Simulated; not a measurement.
## Molecular dynamics of BH4NO

Input file:

```yaml
crystal:
  periodic: [false, false, false]
  atoms:
    - { symbol: B, position_ang: [0.056491, 0.068548, 0.002484] }
    - { symbol: O, position_ang: [-0.004308, -0.526279, 1.237823] }
    - { symbol: H, position_ang: [-0.869462, -0.425746, 1.646128] }
    - { symbol: "N", position_ang: [1.25917, 0.004313, -0.716424] }
    - { symbol: H, position_ang: [2.081746, -0.464324, -0.354319] }
    - { symbol: H, position_ang: [1.379865, 0.417574, -1.629809] }
    - { symbol: H, position_ang: [-0.8986, 0.644514, -0.478783] }
basis:
  gaussian: { orbitals: def2-SVP }
hamiltonian:
  xc: r2scan
  dispersion: d4
md:
  timestep: 1.0
  n_steps: 150
  ensemble: nve
  temperature: 300.0
  initial_velocities: maxwell_boltzmann
  seed: 970445
  masses: [{ species: H, mass: 2.014 }]
```

Run as:

```bash
$ dft run input.yaml --threads 1 --pin off --max-ram 2048MiB --backend cpu --events-out ev --progress --plain --runs-dir out
```

It starts from a relaxed structure.

Output, in part (one step line in 6, the closing report, with atoms numbered from 0):

```
md step     0: t =     0.00 fs  T =   300.0 K  F+E_penalty+E_count = -4275.38428144 eV  E_kin = 0.193890 eV  conserved = -4275.19039144 eV  (25 SCF iters)
md step     6: t =     6.00 fs  T =   199.4 K  F+E_penalty+E_count = -4275.31808305 eV  E_kin = 0.128854 eV  conserved = -4275.18922921 eV  (28 SCF iters)
md step    12: t =    12.00 fs  T =   136.7 K  F+E_penalty+E_count = -4275.27671890 eV  E_kin = 0.088380 eV  conserved = -4275.18833876 eV  (28 SCF iters)
md step    18: t =    18.00 fs  T =   230.1 K  F+E_penalty+E_count = -4275.33868520 eV  E_kin = 0.148698 eV  conserved = -4275.18998726 eV  (28 SCF iters)
md step    24: t =    24.00 fs  T =   193.9 K  F+E_penalty+E_count = -4275.31403574 eV  E_kin = 0.125291 eV  conserved = -4275.18874510 eV  (28 SCF iters)
md step    30: t =    30.00 fs  T =   116.9 K  F+E_penalty+E_count = -4275.26357131 eV  E_kin = 0.075549 eV  conserved = -4275.18802196 eV  (29 SCF iters)
md step    36: t =    36.00 fs  T =   184.9 K  F+E_penalty+E_count = -4275.30765326 eV  E_kin = 0.119520 eV  conserved = -4275.18813360 eV  (25 SCF iters)
md step    42: t =    42.00 fs  T =   226.4 K  F+E_penalty+E_count = -4275.33524624 eV  E_kin = 0.146301 eV  conserved = -4275.18894556 eV  (28 SCF iters)
md step    48: t =    48.00 fs  T =   123.4 K  F+E_penalty+E_count = -4275.26591668 eV  E_kin = 0.079784 eV  conserved = -4275.18613243 eV  (27 SCF iters)
md step    54: t =    54.00 fs  T =   161.9 K  F+E_penalty+E_count = -4275.29218112 eV  E_kin = 0.104660 eV  conserved = -4275.18752101 eV  (26 SCF iters)
md step    60: t =    60.00 fs  T =   190.5 K  F+E_penalty+E_count = -4275.31031522 eV  E_kin = 0.123140 eV  conserved = -4275.18717541 eV  (28 SCF iters)
md step    66: t =    66.00 fs  T =    98.0 K  F+E_penalty+E_count = -4275.24915868 eV  E_kin = 0.063364 eV  conserved = -4275.18579459 eV  (28 SCF iters)
md step    72: t =    72.00 fs  T =    98.1 K  F+E_penalty+E_count = -4275.24914510 eV  E_kin = 0.063414 eV  conserved = -4275.18573160 eV  (28 SCF iters)
md step    78: t =    78.00 fs  T =   175.2 K  F+E_penalty+E_count = -4275.29972773 eV  E_kin = 0.113223 eV  conserved = -4275.18650473 eV  (29 SCF iters)
md step    84: t =    84.00 fs  T =    95.6 K  F+E_penalty+E_count = -4275.24711687 eV  E_kin = 0.061790 eV  conserved = -4275.18532676 eV  (28 SCF iters)
md step    90: t =    90.00 fs  T =    92.3 K  F+E_penalty+E_count = -4275.24448057 eV  E_kin = 0.059656 eV  conserved = -4275.18482434 eV  (29 SCF iters)
md step    96: t =    96.00 fs  T =   176.1 K  F+E_penalty+E_count = -4275.30028984 eV  E_kin = 0.113800 eV  conserved = -4275.18649033 eV  (28 SCF iters)
md step   102: t =   102.00 fs  T =   133.8 K  F+E_penalty+E_count = -4275.27141043 eV  E_kin = 0.086470 eV  conserved = -4275.18494068 eV  (28 SCF iters)
md step   108: t =   108.00 fs  T =    97.6 K  F+E_penalty+E_count = -4275.24822766 eV  E_kin = 0.063095 eV  conserved = -4275.18513240 eV  (28 SCF iters)
md step   114: t =   114.00 fs  T =   135.7 K  F+E_penalty+E_count = -4275.27360661 eV  E_kin = 0.087712 eV  conserved = -4275.18589458 eV  (29 SCF iters)
md step   120: t =   120.00 fs  T =   120.2 K  F+E_penalty+E_count = -4275.26355729 eV  E_kin = 0.077673 eV  conserved = -4275.18588435 eV  (29 SCF iters)
md step   126: t =   126.00 fs  T =   120.0 K  F+E_penalty+E_count = -4275.26313010 eV  E_kin = 0.077524 eV  conserved = -4275.18560617 eV  (29 SCF iters)
md step   132: t =   132.00 fs  T =   135.2 K  F+E_penalty+E_count = -4275.27382155 eV  E_kin = 0.087370 eV  conserved = -4275.18645138 eV  (28 SCF iters)
md step   138: t =   138.00 fs  T =   172.4 K  F+E_penalty+E_count = -4275.29883522 eV  E_kin = 0.111398 eV  conserved = -4275.18743708 eV  (29 SCF iters)
md step   144: t =   144.00 fs  T =   119.9 K  F+E_penalty+E_count = -4275.26331915 eV  E_kin = 0.077501 eV  conserved = -4275.18581778 eV  (29 SCF iters)
md step   150: t =   150.00 fs  T =   179.7 K  F+E_penalty+E_count = -4275.30386725 eV  E_kin = 0.116114 eV  conserved = -4275.18775339 eV  (25 SCF iters)
Total energy: -4275.30387542 eV, -157.1145195166 hartree
Atom 0 at     0.072831     0.063272     0.024943 Å, force    -0.421878     0.509731    -0.940866 eV/Å
Atom 1 at    -0.016458    -0.537696     1.256325 Å, force     1.203321     0.067278    -0.859304 eV/Å
Atom 2 at    -0.878342    -0.408365     1.602086 Å, force    -1.317486     0.117415     0.719730 eV/Å
Atom 3 at     1.260813     0.019630    -0.723892 Å, force    -0.193284    -0.057755     0.206150 eV/Å
Atom 4 at     2.090594    -0.452385    -0.420676 Å, force     0.461460    -0.330714     0.311486 eV/Å
Atom 5 at     1.345849     0.364864    -1.664573 Å, force    -0.167391     0.204622    -0.162957 eV/Å
Atom 6 at    -0.867161     0.680392    -0.549202 Å, force     0.435259    -0.510577     0.725760 eV/Å
Dipole moment:     0.037369     0.014345    -0.121420 e Å
```

All steps were run. The conserved energy stayed within 0.91 meV per atom of its start (net change 0.38 meV per atom), so the integration is sound. Over the second half the temperature averaged 0.51 of the 300 K drawn at the start: a run that starts near a minimum puts about half its kinetic energy into the potential. A run of 0.15 ps of so small a system gives no equilibrium averages.

The same pairs are bonded in the first frame and the last. Pairs count as bonded within 1.25 times the sum of covalent radii (0.12 Å more for H–H).

Last frame:

```xyz
7
Properties=species:S:1:pos:R:3
B 0.073 0.063 0.025
O -0.017 -0.538 1.256
H -0.878 -0.408 1.602
N 1.261 0.020 -0.724
H 2.091 -0.452 -0.421
H 1.346 0.365 -1.665
H -0.867 0.680 -0.549
```

Time of the run: 5.5 min on 1 thread of Arm Neoverse V1, on a shared host, peak memory 0.11 GiB.
